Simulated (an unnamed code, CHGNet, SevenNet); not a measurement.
# Fluorite SrCl2, enthalpy of formation

Reference value: -2.864 eV/atom (measured, 298 K, copied from a table, unchecked, not corrected to a static lattice; as tabulated in NASA TM-4513).

```tsv
level (code)	value (eV/atom)	difference (eV/atom)
CHGNet 0.3.0	-2.892	-0.028
CHGNet-r²SCAN	-2.886	-0.022
SevenNet-l3i5	-2.528	+0.336
LDA (unnamed code)	-2.750	+0.114
PBE (unnamed code)	-2.541	+0.323
PBEsol (unnamed code)	-2.577	+0.287
PBE-D3(BJ) (unnamed code)	-2.684	+0.180
PBE-D4 (unnamed code)	-2.674	+0.190
rVV10 (unnamed code)	-2.756	+0.108
r²SCAN (unnamed code)	-2.855	+0.009
HSE06 (unnamed code)	-2.677	+0.187
PBE0 (unnamed code)	-2.695	+0.169
```

Leaving aside CHGNet 0.3.0 (doubt noted below), CHGNet-r²SCAN (doubt noted below), SevenNet-l3i5 (doubt noted below): Closest of the ranked levels: r²SCAN (+0.009 eV/atom). Among them PBE (+0.323 eV/atom) misses by most. Of the ranked levels only r²SCAN lands within 0.05 eV/atom.

The reference isn't brought to a static lattice, while the calculations are for one, so the differences are not the levels' errors alone.  CHGNet 0.3.0, CHGNet-r²SCAN, SevenNet-l3i5: a reference is a gas molecule, outside the model's training data. CHGNet 0.3.0: the energies of CHGNet 0.3.0 can hold anion corrections fitted to measured formation enthalpies. HSE06, PBE0: exact exchange on metals is sensitive to the k mesh and can open a false gap. Values are at the level's own relaxed cell; PBE0 at the r²SCAN cell. PBE-D4: in the relaxed geometry an interatomic distance lies near a switch of the dispersion term, which can move the cell. The unnamed code's density-functional and Hartree–Fock values are scalar-relativistic unless marked +SOC, with PAW data made under PBE.

Machine-learned potentials (CHGNet 0.3.0, CHGNet-r²SCAN, SevenNet-l3i5) are trained on DFT data: a solid inside that data is no test of them.

Differences are worked out from the printed values.

The unnamed code is a quantum-chemistry and plane-wave program.
